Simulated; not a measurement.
# MgS2 (singlet): the correlation ladder at a displaced geometry (v2), cc-pVDZ

One table from this session's results is given with a row withheld; the runs are named, their logs left out.

Method: cc-pVDZ, core rule «outside noble gas», up to 15 orbitals frozen; program: unnamed code, Gaussian basis.

The runs, in order: UHF; CCSD(T) on RHF; CCSD(T) on UHF; BCCD(T) on RHF; CISD; CCSDT(Q) on RHF; CCSDT(Q) on UHF.

34 further runs of the same task are left out: 10 for a known fault of the program, 17 that didn't finish, 7 set aside as unsound or not needed.

### The system

The geometry is a PBE0/def2-TZVP stationary point (not a proven minimum) with its atoms shifted at random (size 0.100 Å).

3 atoms, charge 0, spin multiplicity 1.

Atoms are counted from 1 here; the program's logs count them from 0.

Bond lengths: Mg1–S2 2.267 Å, Mg1–S3 2.278 Å. Angles: S2–Mg1–S3 173.6°.

The first run:

The input, in.yaml:

```yaml
crystal:
  periodic: [false, false, false]
  atoms:
    - {symbol: Mg, position_ang: [0.084376, 0.005225, -0.005002]}
    - {symbol: S, position_ang: [-0.080498, 0.013599, -2.265902]}
    - {symbol: S, position_ang: [-0.003878, -0.018825, 2.270904]}
basis:
  gaussian: {orbitals: cc-pVDZ}
magnetization: {spin_polarized: true, initial_magnetization: 0}
hamiltonian: {xc: hf}
output: {orbitals: {seedname: orbitals}}
```

Started as:

```sh
$ dft run in.yaml --threads 1 --pin off --events-out ev --progress --plain --max-ram 2393MiB
```

Steps of the session up to this table: UHF; CCSD(T) on RHF; CCSD(T) on UHF; BCCD(T) on RHF; CISD; CCSDT(Q) on RHF; CCSDT(Q) on UHF.

One of the session's tables, all rows but one given; the rest of the session is left out.

```
   method  from RCCSDT(Q) (meV)
      RHF              +11515.6
      UHF               +7388.4
     RMP2               +1784.6
     UMP2               +1206.4
     CISD               +2988.4
    RCCSD               +1219.4
    UCCSD                +239.8
 RCCSD(T)                -150.6
 UCCSD(T)                 +83.1
  BCCD(T)                -132.3
   RCCSDT                +141.4
   UCCSDT                     ?
RCCSDT(Q)                     0
UCCSDT(Q)                 +39.5
```

Estimate the missing values for UCCSDT.

As computed: from RCCSDT(Q) (meV): +54.5. In the column «from RCCSDT(Q) (meV)» it lies between UCCSDT(Q) (+39.5) and UCCSD(T) (+83.1).

Among the levels timed on like hardware and quicker than the yardstick, those that no quicker one beats, quickest first: CISD (4.1 s, +2988.4 meV); BCCD(T) (14 s, -132.3 meV).

The program flags RCCSD(T), BCCD(T), RCCSDT(Q) as in doubt (see the logs), so the zero of the table is itself unsure.

Limits of these values: The determinant is far from a pure spin state, so its energy mixes those of several spin states (harmless only where they are near-degenerate, as at dissociation). The report flags that the cluster equations may have other roots. The program flags RCCSD(T), BCCD(T), RCCSDT(Q) as in doubt, so the zero of the table is itself unsure. Warnings: restricted reference is unstable; spin contamination; large T1 diagnostic. Restricted and unrestricted rows rest on different reference determinants; where their highest levels disagree by more than a few hundredths of an eV, they describe different states and don't form one ladder. Warnings in the runs' records: other roots.

Timing: 7 timed runs behind this (inputs of 3 atoms) took 4.1 s to 4.8 min of wall time each (median 15 s), on one thread of Arm Neoverse V2. Among them: BCCD(T)/cc-pVDZ, 14 s; CCSD(T)/cc-pVDZ (2 runs), 15 to 61 s each; CCSDT(Q)/cc-pVDZ (2 runs), 40 s to 4.8 min each. Each time covers all that its run computed. The hosts were shared, and the program was a development build.
